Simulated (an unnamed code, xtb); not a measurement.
**Ligand exchange: C3H7N + BH2(SH) → C3H6S + BH2(NH2)**

Species: C3H7N (allylamine) `C=CCN`, singlet; BH2(SH), singlet; C3H6S (allyl mercaptan) `C=CCS`, singlet; BH2(NH2), singlet. The partners trade NH2 for SH: C–NH2 and B–SH bonds give way to C–SH and B–NH2.

Shapes, held fixed at every level: PBE0-D4/def2-TZVP. Flexible molecules stand in one conformer, not always the lowest. Programs: unnamed code, xtb 6.7.1. The zero-point and thermal change to 298 K, harmonic and unscaled (PBE0-D4/def2-TZVP), is +0.3 kJ/mol.

```json
{"level": "GFN2-xTB", "kind": "semi-empirical", "ΔH(298 K) (kJ/mol)": "-44.6", "less CCSD(T)/CBS estimate": "+30.8"}
{"level": "HF/def2-TZVPP", "kind": "Hartree–Fock", "ΔH(298 K) (kJ/mol)": "-72.6", "less CCSD(T)/CBS estimate": "+2.8"}
{"level": "BHLYP-D4/def2-TZVPP", "kind": "global hybrid", "ΔH(298 K) (kJ/mol)": "-78.2", "less CCSD(T)/CBS estimate": "-2.8"}
{"level": "PBE0-D4/def2-TZVPP", "kind": "global hybrid", "ΔH(298 K) (kJ/mol)": "-74.1", "less CCSD(T)/CBS estimate": "+1.3"}
{"level": "r2SCAN0-D4/def2-TZVPP", "kind": "global hybrid", "ΔH(298 K) (kJ/mol)": "-74.7", "less CCSD(T)/CBS estimate": "+0.7"}
{"level": "B2PLYP/def2-TZVPP", "kind": "double hybrid", "ΔH(298 K) (kJ/mol)": "-77.1", "less CCSD(T)/CBS estimate": "-1.7"}
{"level": "MP2/def2-SVP", "kind": "perturbation theory", "ΔH(298 K) (kJ/mol)": "-73.4", "less CCSD(T)/CBS estimate": "+2.0"}
{"level": "CCSD/def2-TZVPP", "kind": "coupled cluster or CI", "ΔH(298 K) (kJ/mol)": "-73.0", "less CCSD(T)/CBS estimate": "+2.4"}
{"level": "CCSD(T)/CBS estimate", "kind": "coupled cluster or CI", "ΔH(298 K) (kJ/mol)": "-75.4", "less CCSD(T)/CBS estimate": "0.0"}
```

The highest level, CCSD(T)/CBS estimate, gives ΔH(298 K) = -75.4 kJ/mol; the levels span -78.2 to -44.6. The column of differences is taken from that level and isn't an error. No measured value is set beside it here. The CBS estimate extrapolates MP2 from def2-TZVPP and def2-QZVPP and adds CCSD(T) − MP2 in the triple-zeta set, cores frozen.

Time and hardware: various AMD EPYC, Arm Neoverse and Intel Xeon processors (where recorded). For example: PBE0-D4/def2-TZVP vibrational analysis in the unnamed code (4 runs, 5 to 11 atoms), 8 to 87 s each on 2 threads. The times give a sense of scale. Some hosts were shared with other jobs. The unnamed code was a development build.
